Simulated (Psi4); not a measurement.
# SiH2O (oxosilane): CAM-B3LYP/def2-TZVPP

What is the energy change on altering one bond length of SiH2O (oxosilane) at CAM-B3LYP/def2-TZVPP? 

The results are computed with Psi4 1.11.

2 further runs of the same task are left out: 2 set aside as unsound or not needed.

## 1. The system as given

SiH2O: 4 atoms, total charge 0, spin state singlet. As SMILES, `O=[SiH2]`. The coordinates come from a PBE0-D4/def2-TZVP relaxation.

Bond lengths: O1–Si2 1.516 Å, Si2–H3 1.485 Å, Si2–H4 1.486 Å. Angles: O1–Si2–H3 124.0°, O1–Si2–H4 124.0°, H3–Si2–H4 111.9°.

## 2. A single-point energy at CAM-B3LYP/def2-TZVPP

Input file input.dat:

```
memory 2200 MB

molecule {
  0 1
  O     -0.53517044     0.78140175     2.77695254
  Si    -0.01266117     0.01851932     0.06595144
  H      0.83129052    -2.54357136    -0.71091497
  H     -0.28345892     1.74365030    -2.13217799
  units au
  symmetry c1
}

set {
  puream               true
  e_convergence        1e-09
  d_convergence        1e-08
  scf_type             pk
  dft_radial_points    99
  dft_spherical_points 590
}

energy_value, wavefunction = energy("cam-b3lyp/def2-TZVPP", return_wfn=True)
```

On the command line:

```console
$ psi4 -i input.dat -o output.dat -n 1
```

output.dat:

```text
[...]
  Running in c1 symmetry.
[...]
  Nuclear repulsion =   52.484790023665980
[...]
  Multiplicity = 1
[...]
  Nalpha       = 12
  Nbeta        = 12
[...]
    Number of basis functions: 101
[...]
   @RKS iter   1:  -365.67174798095266   -3.90063e-01   8.26508e-03 ADIIS/DIIS
[...]
   @RKS iter  11:  -365.92945256653684   -6.59384e-12   6.59027e-09 DIIS
[...]
    Orbital Energies [Eh]
    ---------------------
    Doubly Occupied:
       1A    -66.228202     2A    -19.164928     3A     -5.391644
       4A     -3.755070     5A     -3.747468     6A     -3.746414
       7A     -1.007323     8A     -0.601638     9A     -0.467390
      10A     -0.423881    11A     -0.388558    12A     -0.357070
[...]
  @RKS Final Energy:  -365.92945256653684
   => Energetics <=
    Nuclear Repulsion Energy =             52.4847900236659797
    One-Electron Energy =                -610.5693708060483686
    Two-Electron Energy =                 214.9157922551746367
    DFT Exchange-Correlation Energy =     -22.7606640393290824
    Empirical Dispersion Energy =           0.0000000000000000
    VV10 Nonlocal Energy =                  0.0000000000000000
    Total Energy =                       -365.9294525665368383
[...]
 Multipole Moments:
 ------------------------------------------------------------------------------------
     Multipole            Electronic (a.u.)      Nuclear  (a.u.)        Total (a.u.)
 ------------------------------------------------------------------------------------
 L = 1.  Multiply by 2.5417464519 to convert [e a0] to [Debye]
 Dipole X            :         -0.1790578            0.4532372            0.2741794
 Dipole Y            :          0.2614931           -0.6618064           -0.4003133
 Dipole Z            :          0.9298150           -2.3521705           -1.4223555
 Magnitude           :                                                    1.5028374
[...]
```

It took 11 s on 1 thread of Intel Xeon 6975P-C (Granite Rapids), shared host; peak memory 1.1 GiB.

## 3. The distorted shape at the same level

Input file input.in:

```
memory 2200 mb

molecule m {
  0 1
  O
  Si 1 r2
  H 2 r3 1 a3
  H 2 r4 3 a4 1 d4

  r2 = 1.515752
  r3 = 1.485479
  a3 = 124.04596
  r4 = 2.674
  a4 = 111.91135
  d4 = -179.99635
  units angstrom
  symmetry c1
}

set puream true
set e_convergence 1e-09
set d_convergence 1e-08
set scf_type pk
set dft_radial_points 99
set dft_spherical_points 590

e_tot, wfn = energy('cam-b3lyp/def2-TZVPP', return_wfn=True)
print_variables()
```

On the command line:

```console
$ psi4 -i input.in -o input.out -n 1
```

input.out:

```text
[...]
  Running in c1 symmetry.
[...]
  Nuclear repulsion =   49.739065742870970
[...]
  Multiplicity = 1
[...]
  Nalpha       = 12
  Nbeta        = 12
[...]
    Number of basis functions: 101
[...]
   @RKS iter   1:  -365.51785997864789   -4.28168e-01   8.45220e-03 ADIIS/DIIS
[...]
   @RKS iter  12:  -365.80480073111681   -2.42721e-11   5.34945e-09 DIIS
[...]
    Orbital Energies [Eh]
    ---------------------
    Doubly Occupied:
       1A    -66.273929     2A    -19.195754     3A     -5.432251
       4A     -3.794720     5A     -3.789695     6A     -3.786707
       7A     -1.033534     8A     -0.593526     9A     -0.456161
      10A     -0.413652    11A     -0.412495    12A     -0.325988
[...]
  @RKS Final Energy:  -365.80480073111681
   => Energetics <=
    Nuclear Repulsion Energy =             49.7390657428709702
    One-Electron Energy =                -604.4489073746308350
    Two-Electron Energy =                 211.5440351857308485
    DFT Exchange-Correlation Energy =     -22.6389942850877439
    Empirical Dispersion Energy =           0.0000000000000000
    VV10 Nonlocal Energy =                  0.0000000000000000
    Total Energy =                       -365.8048007311167567
[...]
 Multipole Moments:
 ------------------------------------------------------------------------------------
     Multipole            Electronic (a.u.)      Nuclear  (a.u.)        Total (a.u.)
 ------------------------------------------------------------------------------------
 L = 1.  Multiply by 2.5417464519 to convert [e a0] to [Debye]
 Dipole X            :         -0.0001887            0.0001416           -0.0000472
 Dipole Y            :         -1.4878645            0.8822528           -0.6056117
 Dipole Z            :         -1.9806649            3.0811432            1.1004783
 Magnitude           :                                                    1.2561122
[...]
```

Wall time 11 s (1 thread of Intel Xeon 6975P-C (Granite Rapids), shared host); peak memory 1 GiB.

## 4. Results

At CAM-B3LYP/def2-TZVPP:

| quantity | value |
| --- | --- |
| first shape: total energy | -365.92945 Eh |
| first shape: dipole moment | 3.82 D |
| first shape: HOMO energy | -9.72 eV |
| first shape: LUMO energy | -1.14 eV |
| first shape: HOMO–LUMO gap | 8.58 eV |
| distorted shape: total energy | -365.80480 Eh |
| distorted shape: dipole moment | 3.19 D |
| distorted shape: HOMO energy | -8.87 eV |
| distorted shape: LUMO energy | -2.72 eV |
| distorted shape: HOMO–LUMO gap | 6.15 eV |
| energy change with the Si2–H4 bond stretched from 1.486 to 2.674 Å | 3.392 eV |

What this shows: With the Si2–H4 bond stretched from 1.486 to 2.674 Å the energy rises by 3.39 eV (327 kJ/mol). The first shape isn't relaxed at this level, so the change isn't measured from a minimum. A restricted reference can't describe the breaking bond well at this length.
